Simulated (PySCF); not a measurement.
Molecule: Acetyl Cyanide (CC(=O)C#N, C3H3NO).

Molfile (atoms numbered from 1):
```
C3H3NO
     RDKit          3D

  8  7  0  0  0  0  0  0  0  0999 V2000
   -0.9464    0.0713    0.1410 C   0  0  0  0  0  0  0  0  0  0  0  0
    0.4789    0.4864   -0.0470 C   0  0  0  0  0  0  0  0  0  0  0  0
    0.8834    1.6172   -0.0293 O   0  0  0  0  0  0  0  0  0  0  0  0
    1.4320   -0.6283   -0.2697 C   0  0  0  0  0  0  0  0  0  0  0  0
    2.1801   -1.4945   -0.4444 N   0  0  0  0  0  0  0  0  0  0  0  0
   -1.0304   -0.5825    1.0240 H   0  0  0  0  0  0  0  0  0  0  0  0
   -1.2857   -0.5176   -0.7259 H   0  0  0  0  0  0  0  0  0  0  0  0
   -1.5735    0.9623    0.2677 H   0  0  0  0  0  0  0  0  0  0  0  0
  1  2  1  0
  2  3  2  0
  2  4  1  0
  4  5  3  0
  1  6  1  0
  1  7  1  0
  1  8  1  0
M  END
```

Spin–spin couplings on one PBE0-D3(BJ)/def2-SVP geometry, PySCF 2.14, gas phase, non-relativistic, equivalent pairs averaged; isotopes 13C, 1H, 17O, 15N; basis pcJ-1.

Question: How do the couplings (Hz) change with the functional? Times are CPU seconds on shared hosts with different chips, so compare them loosely.

Answer: 
```
functional  functions  1J(C1,H6)  1J(C2,C4)  1J(C2,O3)  1J(C1,C2)  1J(C4,N5)  2J(C1,C4)  2J(H6,H7)  core-s
       LDA        165      105.0       55.1       36.5       35.6       -4.6       22.2      -10.0      11
       PBE        165      125.8       62.6       34.8       46.3       -6.8       24.0      -14.2      16
       KT2        165      132.7       48.0       40.5       36.7       -0.4       22.8      -19.4      16
     B3LYP        165      138.0       75.3       29.1       53.9      -15.5       23.2      -16.2      26
      PBE0        165      130.0       73.1       28.8       51.7      -14.7       21.7      -16.6      17
     B97-2        165      124.1       72.5       28.1       50.9      -14.0       22.0      -14.2      17
 BHandHLYP        165      148.5       92.2       17.6       63.6      -28.9       21.1      -20.0      19
 CAM-B3LYP        165      135.6       77.8       28.0       53.8      -18.1       22.1      -16.6      21
``` Left out for a near triplet instability: HF/pcJ-1.

Hardware for the timed runs behind this: one thread of Arm Neoverse N1 (where recorded). Some machines were shared with other jobs.
